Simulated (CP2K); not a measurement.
# AM1 run of C2H6N2 (SMILES C1NCN1)

What is the vertical ionisation energy of C2H6N2 at AM1? 

The results are computed with CP2K 2026.2.

2 further runs of the same task are left out: 1 that didn't finish, 1 set aside as unsound or not needed.

## (1) The structure to begin with

C2H6N2: 10 atoms, total charge 0, spin state singlet. As SMILES, `C1NCN1`. The coordinates come from a GFN2-xTB relaxation.

Bond lengths: C1–N2 1.462 Å, N2–C3 1.462 Å, C1–N4 1.462 Å, C3–N4 1.462 Å, C1–H5 1.102 Å, C1–H6 1.095 Å, N2–H7 1.013 Å, C3–H8 1.095 Å, C3–H9 1.103 Å, N4–H10 1.013 Å. Some angles: C1–N2–C3 88.4°, N2–C1–N4 90.1°, N2–C3–N4 90.1°, C1–N4–C3 88.4°, C1–N2–H7 116.0°, C3–N2–H7 116.1°, N2–C1–H5 115.4°, N2–C1–H6 112.9°, N4–C1–H5 115.4°, N4–C1–H6 112.9°.

## (2) Energy and forces at AM1

Contents of qs.inp:

```
&FORCE_EVAL
 METHOD QS
 &DFT
  CHARGE 0
  MULTIPLICITY 1
  &QS
   METHOD AM1
   EPS_DEFAULT 1.0E-10
   &SE
    &COULOMB
     CUTOFF [angstrom] 50
     RC_RANGE [angstrom] 0
    &END COULOMB
    &EXCHANGE
     CUTOFF [angstrom] 50
     RC_RANGE [angstrom] 0
    &END EXCHANGE
   &END SE
  &END QS
  &POISSON
   PERIODIC NONE
   POISSON_SOLVER ANALYTIC
  &END POISSON
  &SCF
   SCF_GUESS ATOMIC
   EPS_SCF 1.0E-07
   MAX_SCF 30
   &OT ON
    MINIMIZER CG
    PRECONDITIONER FULL_ALL
   &END OT
   &OUTER_SCF
    EPS_SCF 1.0E-07
    MAX_SCF 10
   &END OUTER_SCF
  &END SCF
  &PRINT
   &MOMENTS
    PERIODIC F
    REFERENCE COM
    MAX_MOMENT 1
   &END MOMENTS
   &MO_CUBES
    NLUMO 5
    NHOMO -1
    WRITE_CUBE F
   &END MO_CUBES
   &HIRSHFELD OFF
   &END HIRSHFELD
  &END PRINT
 &END DFT
 &SUBSYS
  # box in angstrom
  &CELL
   ABC [angstrom] 12.7 12.6 12.8
   PERIODIC NONE
  &END CELL
  &COORD
   C     -0.423400     0.739740    -0.570170
   N      0.024810     0.685620     0.820750
   C      0.230150    -0.752960     0.656790
   N     -0.515750    -0.719530    -0.600260
   H      0.293510     1.182580    -1.280940
   H     -1.395220     1.231120    -0.686730
   H      0.849390     1.230240     1.043150
   H     -0.268090    -1.345180     1.431940
   H      1.281970    -1.075880     0.576610
   H     -0.077370    -1.175770    -1.391140
  &END COORD
  &TOPOLOGY
   &CENTER_COORDINATES
   &END CENTER_COORDINATES
  &END TOPOLOGY
 &END SUBSYS
 &PRINT
  &FORCES ON
  &END FORCES
 &END PRINT
&END FORCE_EVAL

&GLOBAL
 PROJECT qs
 RUN_TYPE ENERGY_FORCE
 PRINT_LEVEL MEDIUM
&END GLOBAL
```

Command:

```
$ OMP_NUM_THREADS=1 cp2k.psmp -i qs.inp > qs.out 2>&1
```

The log of the run:

```text
CP2K| version string:                                       CP2K version 2026.2
[...]
 GLOBAL| Method name                                                        CP2K
[...]
 GLOBAL| Run type                                                   ENERGY_FORCE
[...]
                             - Atoms:                                         10
[...]
                             - Spherical basis functions:                     22
[...]
 Number of electrons:                                                         24
[...]
     1 OT CG       0.15E+00    0.0     0.42019008       -22.2013590929 -2.22E+01
[...]
     7 OT CG       0.40E+00    0.0     0.00000005       -27.5957287330 -2.69E-12
  *** SCF run converged in     7 steps ***
  Core-core repulsion energy [eV]:                           1706.60605815106737
  Core Hamiltonian energy [eV]:                             -1189.22961551108097
  Two-electron integral energy [eV]:                        -2536.58881998860352
  Electronic energy [eV]:                                   -2457.52402550538272
  Total energy [eV]:                                         -750.91796735431524
  Atomic reference energy [eV]:                               753.00304343473954
  Heat of formation [kcal/mol]:                                48.08300049537895
[...]
 SE_DIPOLE| Moment [Debye]         -2.58527863      -0.17901346       1.16195590
 SE_DIPOLE| Derivative [a.u.]       0.00000000       0.00000000       0.00000000
 *** WARNING in qs_scf_post_se.F:140 :: Printing of MO cube files not ***
 *** implemented for Semi-Empirical method.                           ***
 ENERGY| Total FORCE_EVAL ( QS ) energy [hartree]            -27.595728732972532
 FORCES| Atomic forces [hartree/bohr]
 FORCES|   Atom     x               y               z               |f|
 FORCES|      1 -4.73082933E-03  1.05119511E-02 -8.72437872E-03   1.44567163E-02
 FORCES|      2  1.31013346E-02  1.81295775E-02  1.50194256E-02   2.69427113E-02
 FORCES|      3  5.04509214E-03 -1.09005080E-02  9.06168253E-03   1.50461995E-02
 FORCES|      4 -6.46171336E-04 -1.70210119E-02 -2.09001002E-02   2.69619468E-02
 FORCES|      5  1.00789710E-02  7.57801418E-03 -1.13152512E-02   1.69424574E-02
 FORCES|      6 -1.71139937E-02  7.99015284E-03 -1.36051624E-03   1.89362701E-02
 FORCES|      7 -8.47162073E-03 -7.03634470E-03 -3.94544846E-03   1.16980797E-02
 FORCES|      8 -9.31844961E-03 -9.79424354E-03  1.32158822E-02   1.89055614E-02
 FORCES|      9  1.53803877E-02 -5.50176650E-03 -4.52348431E-04   1.63410642E-02
 FORCES|     10 -3.32472068E-03  6.04417902E-03  9.40105294E-03   1.16604316E-02
 FORCES| Sum    -8.32667268E-17  5.55111512E-16  1.58206781E-15
 FORCES| Total atomic force                                       1.67869613E-15
[...]
```

It took 0.64 s on 1 thread of Arm Neoverse V1, shared host.

## (3) The doublet cation

Contents of gas.inp:

```
&global
    project gas
    run_type ENERGY_FORCE
    print_level MEDIUM
&end global
&force_eval
    method QS
    &dft
        charge 1
        multiplicity 2
        unrestricted_kohn_sham T
        &qs
            method AM1
            eps_default 1.0E-10
            &se
                &coulomb
                    cutoff [angstrom] 50
                    rc_range [angstrom] 0
                &end coulomb
                &exchange
                    cutoff [angstrom] 50
                    rc_range [angstrom] 0
                &end exchange
            &end se
        &end qs
        &poisson
            periodic NONE
            poisson_solver ANALYTIC
        &end poisson
        &scf
            scf_guess ATOMIC
            eps_scf 1.0E-07
            max_scf 40
            &ot
                minimizer CG
                preconditioner FULL_SINGLE_INVERSE
            &end ot
            &outer_scf
                eps_scf 1.0E-07
                max_scf 5
            &end outer_scf
        &end scf
        &print
            &moments
                periodic F
                reference COM
                max_moment 1
            &end moments
            &mo_cubes
                nlumo 3
                nhomo -1
                write_cube F
            &end mo_cubes
            &hirshfeld OFF
            &end hirshfeld
        &end print
    &end dft
    &subsys
        &cell
            abc 12.7 12.6 12.8
            periodic NONE
        &end cell
        &coord
            C     -0.423400     0.739740    -0.570170
            N      0.024810     0.685620     0.820750
            C      0.230150    -0.752960     0.656790
            N     -0.515750    -0.719530    -0.600260
            H      0.293510     1.182580    -1.280940
            H     -1.395220     1.231120    -0.686730
            H      0.849390     1.230240     1.043150
            H     -0.268090    -1.345180     1.431940
            H      1.281970    -1.075880     0.576610
            H     -0.077370    -1.175770    -1.391140
        &end coord
        &topology
            &center_coordinates
            &end center_coordinates
        &end topology
    &end subsys
    &print
        &forces ON
        &end forces
    &end print
&end force_eval
```

Command:

```
$ OMP_NUM_THREADS=1 cp2k.psmp gas.inp > gas.out
```

The log of the run:

```text
CP2K| version string:                                       CP2K version 2026.2
[...]
 GLOBAL| Method name                                                        CP2K
[...]
 GLOBAL| Run type                                                   ENERGY_FORCE
[...]
                             - Atoms:                                         10
[...]
                             - Spherical basis functions:                     22
[...]
 Number of electrons:                                                         12
[...]
     1 OT CG       0.80E-01    0.0     0.18165652       -21.7564999574 -2.18E+01
[...]
     9 OT CG       0.52E+00    0.0     0.00000010       -27.2568264636 -3.81E-12
  *** SCF run converged in     9 steps ***
  Core-core repulsion energy [eV]:                           1706.60605815106737
  Core Hamiltonian energy [eV]:                             -1162.75964677140337
  Two-electron integral energy [eV]:                        -2571.08475798292011
  Electronic energy [eV]:                                   -2448.30202576286320
  Total energy [eV]:                                         -741.69596761179594
  Atomic reference energy [eV]:                               753.00304343473954
  Heat of formation [kcal/mol]:                               260.74738351286481
[...]
 SE_DIPOLE| Moment [Debye]         -3.26727067      -1.66709221      -0.29059024
 SE_DIPOLE| Derivative [a.u.]       0.00000000       0.00000000       0.00000000
 *** WARNING in qs_scf_post_se.F:140 :: Printing of MO cube files not ***
 *** implemented for Semi-Empirical method.                           ***
 ENERGY| Total FORCE_EVAL ( QS ) energy [hartree]            -27.256826463573077
 FORCES| Atomic forces [hartree/bohr]
 FORCES|   Atom     x               y               z               |f|
 FORCES|      1 -1.92407875E-02 -2.15432274E-03  5.95769832E-03   2.02569291E-02
 FORCES|      2  5.48201489E-02 -8.52441699E-03 -3.95596448E-02   6.81386814E-02
 FORCES|      3 -1.80453952E-02 -3.77526254E-03  7.47021765E-03   1.98920347E-02
 FORCES|      4  7.24530297E-03 -4.26284770E-03 -9.55970206E-03   1.27300506E-02
 FORCES|      5  1.51291194E-02  1.42913771E-02 -1.03494924E-02   2.32431862E-02
 FORCES|      6 -2.45608931E-02  1.25323158E-02 -4.99552002E-03   2.80223416E-02
 FORCES|      7 -1.74165838E-02  1.18527648E-02  2.37952037E-02   3.17810815E-02
 FORCES|      8 -1.17237348E-02 -1.68040700E-02  1.90960442E-02   2.80085992E-02
 FORCES|      9  2.21716682E-02 -2.82050917E-03  3.82202193E-03   2.26747876E-02
 FORCES|     10 -8.37884513E-03 -3.35028541E-04  4.32317347E-03   9.43435842E-03
 FORCES| Sum    -2.22044605E-16  6.10622664E-16  4.85722573E-16
 FORCES| Total atomic force                                       8.11227627E-16
[...]
```

It took 2 s on 1 thread of Arm Neoverse V1, shared host.

## (4) What came out

Level: AM1.

| quantity | value |
| --- | --- |
| singlet C2H6N2: total energy | -27.59573 Eh |
| singlet C2H6N2: dipole moment | 2.84 D |
| singlet C2H6N2: heat of formation at this unrelaxed shape | 48.1 kcal/mol |
| singlet C2H6N2: largest force on an atom | 1.386 eV/Å |
| doublet cation: total energy | -27.25683 Eh |
| doublet cation: heat of formation at this unrelaxed shape | 260.7 kcal/mol |
| doublet cation: largest force on an atom | 3.504 eV/Å |
| vertical ionisation energy (to the doublet cation) | 9.222 eV |

In words: The vertical ionisation energy comes to 9.22 eV (890 kJ/mol). The largest force (singlet C2H6N2) is 1.39 eV/Å: the shape isn't a stationary point for this species at this level.
